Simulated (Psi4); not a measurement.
# H3Si+ (SMILES [SiH3+]): a chain of runs

Wanted: a geometry optimisation (singlet H3Si+, CAM-B3LYP/def2-SVP), then a single-point energy (doublet [H3Si]2+, UCAM-B3LYP/def2-SVP), then a structure relaxation (doublet [H3Si]2+, UCAM-B3LYP/def2-SVP), then the energy (singlet H3Si+, CAM-B3LYP/def2-SVP) of H3Si and its partners. 

The results are computed with Psi4 1.11.

## (1) The system as given

The species is H3Si+ (4 atoms), typed as a singlet with charge +1. As SMILES, `[SiH3+]`. The start is not the relaxed shape. The run starts from this shape.

Bond lengths: Si1–H2 1.500 Å, Si1–H3 1.516 Å, Si1–H4 1.423 Å. Angles: H2–Si1–H3 118.1°, H2–Si1–H4 119.7°, H3–Si1–H4 122.2°.

## (2) A geometry optimisation at CAM-B3LYP/def2-SVP (density fitting) (run 1)

input.in

```
memory 1600 mb

molecule geom {
  1 1
  Si
  H 1 r2
  H 1 r3 2 a3
  H 1 r4 2 a4 3 d4

  r2 = 1.500368
  r3 = 1.515659
  a3 = 118.06846
  r4 = 1.423458
  a4 = 119.669
  d4 = -178.39364
}

set basis def2-SVP

e, wfn = optimize("cam-b3lyp", return_wfn=True)
print_variables()
```

Command:

```console
$ psi4 input.in input.out -n 1
```

input.out:

```text
Psi4 1.11 release

gradient() will perform analytic gradient computation.

   => Loading Basis Set <=

    Name: DEF2-SVP
    Role: ORBITAL
    Keyword: BASIS

         ---------------------------------------------------------
                                   SCF
                              RKS Reference
                        1 Threads,   1525 MiB Core
         ---------------------------------------------------------

  ==> Geometry <==

    Molecular point group: c1
    Full point group: C1

[... 292 lines left out ...]
    Weights Tolerance      =       1.00E-15
[... 431 lines left out ...]
  Energy and wave function converged.
[... 375 lines left out ...]
	   Step    Total Energy     Delta E     Max Force     RMS Force      Max Disp      RMS Disp
[... 364 lines left out ...]
    One-Electron Energy =                -428.3099249927303163
[... 426 lines left out ...]
  "SCF TOTAL ENERGY"            =>    -290.834452654886
[... 5 lines left out ...]
  Array Variable Map:
  ----------------------------------------------------------------------------
  "CURRENT DIPOLE"              =>       0.000243293900 ... -0.000540471816 1 by 3
  "CURRENT GRADIENT"            =>       0.000041511344 ... 0.000041924875 4 by 3
  "DFT TOTAL GRADIENT"          =>       0.000041511344 ... 0.000041924875 4 by 3
  "SCF DIPOLE"                  =>       0.000243293900 ... -0.000540471816 1 by 3
  "SCF TOTAL ENERGIES"          =>    -290.834560064294 ... -290.834452654886 1 by 7
  "SCF TOTAL GRADIENT"          =>       0.000041511344 ... 0.000041924875 4 by 3

    Psi4 run time: 0:00:12.02

[set-up sections that repeat, and orbital energies of the middle runs, are left out above]
```

The script printed:

```text
Optimizer: Optimization complete!
```

It took 13 s on 1 thread of Intel Xeon Platinum 8488C (Sapphire Rapids), shared host; peak memory 0.32 GiB.

Step by step:

```
step  energy from the first frame kept (eV)  largest force (eV/Å)
   0                                 0.0000                1.8805
   1                                -0.0473                0.2882
   2                                 0.0798                1.6003
   3                                -0.0100                0.8038
   4                                -0.0526                0.0930
   5                                -0.0534                0.0157
   6                                -0.0534                0.0053
```

After the run. Bond lengths: Si1–H2 1.474 Å, Si1–H3 1.474 Å, Si1–H4 1.474 Å. Angles: H2–Si1–H3 119.9°, H2–Si1–H4 120.0°, H3–Si1–H4 120.1°.

## (3) Doublet [H3Si]2+: the energy at UCAM-B3LYP/def2-SVP (density fitting) (run 2)

input.inp

```
memory 1600 MB

molecule {
  2 2
  Si    -0.003722    -0.007133    -0.025506
  H      0.776353     0.637854     1.045852
  H     -0.104092    -1.476535    -0.079908
  H     -0.681820     0.817341    -1.041728
  units angstrom
  symmetry c1
}

set {
  reference uks
}

energy_value, wavefunction = energy('cam-b3lyp/def2-SVP', return_wfn=True)
```

Command:

```console
$ psi4 input.inp input.out -n 1
```

input.out:

```text
Psi4 1.11 release

   => Loading Basis Set <=

    Name: DEF2-SVP
    Role: ORBITAL
    Keyword: BASIS

         ---------------------------------------------------------
                                   SCF
                              UKS Reference
                        1 Threads,   1525 MiB Core
         ---------------------------------------------------------

  ==> Geometry <==

    Molecular point group: c1
    Full point group: C1

    Geometry (in Angstrom), charge = 2, multiplicity = 2:

[... 150 lines left out ...]
   @DF-UKS iter   1:  -290.02320274805311    6.91289e-01   6.17310e-03 DIIS/ADIIS
[... 8 lines left out ...]
   @DF-UKS iter  10:  -290.06999717311567   -4.46162e-08   3.05106e-06 DIIS
[... 8 lines left out ...]
   @DF-UKS iter  19:  -290.07000783254824   -6.69441e-07   7.44686e-06 DIIS
[... 16 lines left out ...]
   @S   Observed:                5.000000000E-01
[... 50 lines left out ...]
    Total Energy =                       -290.0700079053656850
[... 22 lines left out ...]
 L = 1.  Multiply by 2.5417464519 to convert [e a0] to [Debye]
 Dipole X            :          0.2485605            0.0013584            0.2499190
 Dipole Y            :          0.1663206            0.0000499            0.1663705
 Dipole Z            :          0.3451871            0.0006205            0.3458076
 Magnitude           :                                                    0.4579536

 ------------------------------------------------------------------------------------

	total time  =          5 seconds =       0.08 minutes

    Psi4 run time: 0:00:05.33
```

Wall time 6.6 s (1 thread of Intel Xeon Platinum 8488C (Sapphire Rapids), shared host); peak memory 0.28 GiB.

## (4) Doublet [H3Si]2+: a geometry optimisation at UCAM-B3LYP/def2-SVP (density fitting) (run 3)

job.inp

```
memory 1600 MB

molecule m {
  2 2
  Si    -0.003722    -0.007133    -0.025506
  H      0.776353     0.637854     1.045852
  H     -0.104092    -1.476535    -0.079908
  H     -0.681820     0.817341    -1.041728
  units angstrom
  symmetry c1
}

set basis def2-SVP
set reference uks

optimize("cam-b3lyp")
```

Command:

```console
$ psi4 job.inp job.out -n 1
```

job.out:

```text
Psi4 1.11 release

gradient() will perform analytic gradient computation.

   => Loading Basis Set <=

    Name: DEF2-SVP
    Role: ORBITAL
    Keyword: BASIS

         ---------------------------------------------------------
                                   SCF
                              UKS Reference
                        1 Threads,   1525 MiB Core
         ---------------------------------------------------------

  ==> Geometry <==

    Molecular point group: c1
    Full point group: C1

[... 535 lines left out ...]
   @DF-UKS iter   8:  -290.09807111020007   -1.07347e-08   1.10798e-06 DIIS
[... 573 lines left out ...]
 Dipole Y            :         -0.0960036            0.4047981            0.3087945
[... 724 lines left out ...]
   @S   Observed:                5.000000000E-01
[... 743 lines left out ...]
   @DF-UKS iter   4:  -290.11425035806013   -5.84106e-09   5.11126e-07 DIIS
[... 697 lines left out ...]
	  Convergence Criteria     1.00e-06 *    3.00e-04 *             o    1.20e-03 *             o
[... 7 lines left out ...]
	   Si  -0.0242479654  -0.0205628134  -0.0333410932
	    H   1.0064790603   0.8314074458   1.3828067456
	    H   0.1716657479  -1.4754149707   0.3338090723
	    H  -0.5016359966   1.2014146222  -0.7874054563

    Final optimized geometry and variables:
    Molecular point group: c1
    Full point group: C1

    Geometry (in Angstrom), charge = 2, multiplicity = 2:

    SI          -0.024374738930    -0.020061666037    -0.033478292710
    H            1.007124966488     0.830563215850     1.383768947444
    H            0.171791002176    -1.474502163767     0.333899642808
    H           -0.502280383574     1.200844897803    -0.788321029224

    Psi4 run time: 0:00:36.88

[set-up sections that repeat, and orbital energies of the middle runs, are left out above]
```

On the terminal:

```text
Optimizer: Optimization complete!
```

Wall time 38 s (1 thread of Intel Xeon Platinum 8488C (Sapphire Rapids), shared host); peak memory 0.31 GiB.

Steps, from the record of the run:

```
step  energy from the first frame kept (eV)  largest force (eV/Å)
   0                                 0.0000                4.4240
   1                                -0.7636                2.7447
   2                                -1.0731                1.4398
   3                                -1.1917                0.3948
   4                                -1.2019                0.0962
   5                                -1.2028                0.0525
   6                                -1.2032                0.0365
   7                                -1.2025                0.0982
   8                                -1.2039                0.0164
   9                                -1.2039                0.0123
  10                                -1.2040                0.0077
  11                                -1.2040                0.0062
```

After the run. Bond lengths: Si1–H3 1.513 Å, Si1–H4 1.513 Å. Angles: H3–Si1–H4 159.7°. A long contact: Si1–H2 1.948 Å.

## (5) A single-point energy at CAM-B3LYP/def2-SVP (density fitting) (run 4)

job.dat

```
memory 1600 MB

molecule m {
  1 1
  Si
  H 1 1.948369
  H 1 1.512892 2 100.04571
  H 1 1.512877 3 159.71001 2 179.97277
  symmetry c1
}

set basis def2-SVP

result, w = energy('cam-b3lyp', return_wfn=True)
```

Command:

```console
$ psi4 job.dat job.out -n 1
```

job.out:

```text
Psi4 1.11 release

   => Loading Basis Set <=

    Name: DEF2-SVP
    Role: ORBITAL
    Keyword: BASIS

         ---------------------------------------------------------
                                   SCF
                              RKS Reference
                        1 Threads,   1525 MiB Core
         ---------------------------------------------------------

  ==> Geometry <==

    Molecular point group: c1
    Full point group: C1

    Geometry (in Angstrom), charge = 1, multiplicity = 1:

[... 150 lines left out ...]
   @DF-RKS iter   1:  -290.75407248056575   -1.71125e-01   3.18400e-03 ADIIS/DIIS
[... 4 lines left out ...]
   @DF-RKS iter   6:  -290.76632019988318   -2.32354e-07   9.39750e-07 DIIS
[... 36 lines left out ...]
    One-Electron Energy =                -425.2109063506898110
[... 4 lines left out ...]
    Total Energy =                       -290.7663201998831823
[... 13 lines left out ...]
 L = 1.  Multiply by 2.5417464519 to convert [e a0] to [Debye]
 Dipole X            :          0.0002374           -0.0002108            0.0000266
 Dipole Y            :         -0.0008091            0.0007932           -0.0000159
 Dipole Z            :         -1.5460522            1.1964886           -0.3495636
 Magnitude           :                                                    0.3495636

 ------------------------------------------------------------------------------------

	total time  =          2 seconds =       0.03 minutes

    Psi4 run time: 0:00:01.64
```

Run time: 2.7 s. Hardware: 1 thread of Intel Xeon Platinum 8488C (Sapphire Rapids), shared host; peak memory 0.28 GiB.

## (6) Results

| quantity | value |
| --- | --- |
| run 1, CAM-B3LYP/def2-SVP: total energy at the end | -290.83445 Eh |
| run 1, CAM-B3LYP/def2-SVP: HOMO energy | -19.14 eV |
| run 1, CAM-B3LYP/def2-SVP: LUMO energy | -9.17 eV |
| run 1, CAM-B3LYP/def2-SVP: HOMO–LUMO gap | 9.97 eV |
| doublet [H3Si]2+, run 2: total energy | -290.07001 Eh |
| doublet [H3Si]2+, run 2: HOMO energy (highest over α and β) | -26.79 eV |
| doublet [H3Si]2+, run 2: LUMO energy (lowest over α and β) | -22.43 eV |
| doublet [H3Si]2+, run 2: ⟨S²⟩ | 0.761 |
| doublet [H3Si]2+, run 3: total energy at the end | -290.11425 Eh |
| doublet [H3Si]2+, run 3: HOMO energy (highest over α and β) | -26.53 eV |
| doublet [H3Si]2+, run 3: LUMO energy (lowest over α and β) | -19.09 eV |
| doublet [H3Si]2+, run 3: ⟨S²⟩ | 0.753 |
| run 4, CAM-B3LYP/def2-SVP: total energy | -290.76632 Eh |
| run 4, CAM-B3LYP/def2-SVP: HOMO energy | -16.33 eV |
| run 4, CAM-B3LYP/def2-SVP: LUMO energy | -9.16 eV |
| run 4, CAM-B3LYP/def2-SVP: HOMO–LUMO gap | 7.17 eV |
| adiabatic ionisation energy (to the doublet dication, no zero-point term) | 19.598 eV |

The adiabatic ionisation energy (to the doublet dication, no zero-point term) is 19.60 eV (452 kcal/mol). The optimisation (run 1, CAM-B3LYP/def2-SVP) took 7 steps and changed the energy by -0.053 eV. The optimisation (doublet [H3Si]2+, run 3) took 12 steps and changed the energy by -1.204 eV.
